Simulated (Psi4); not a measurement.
C2H4O, charge +1, doublet, geometry from GFN2-xTB of the parent state (a state made from the parent by changing its charge; the spin is typed, not shown lowest).

Here is a job for Psi4.
```
memory 2 GB

molecule mol {
1 2
C    -0.001444    0.730008   -0.359953
O    -0.007483    0.001892    0.829653
C     0.007907   -0.731642   -0.356536
H     0.913599    1.268506   -0.579276
H    -0.919226    1.256743   -0.595780
H    -0.903054   -1.271172   -0.589870
H     0.929771   -1.259409   -0.573365
}

set {
  basis 6-31g
  reference uhf
}

energy('mp2')
print_variables()
```

Q: What nuclear repulsion energy does MP2/6-31G run with Psi4 give?

A: 76.2985 Eh

Q: What is the computed MP2 correlation energy (MP2/6-31G)?

A: -0.2632 Eh

Q: What SCF-reference <S^2> does MP2/6-31G give?

A: 0.762

These values belong to the state on which the SCF converged, which isn't shown to be the lowest.
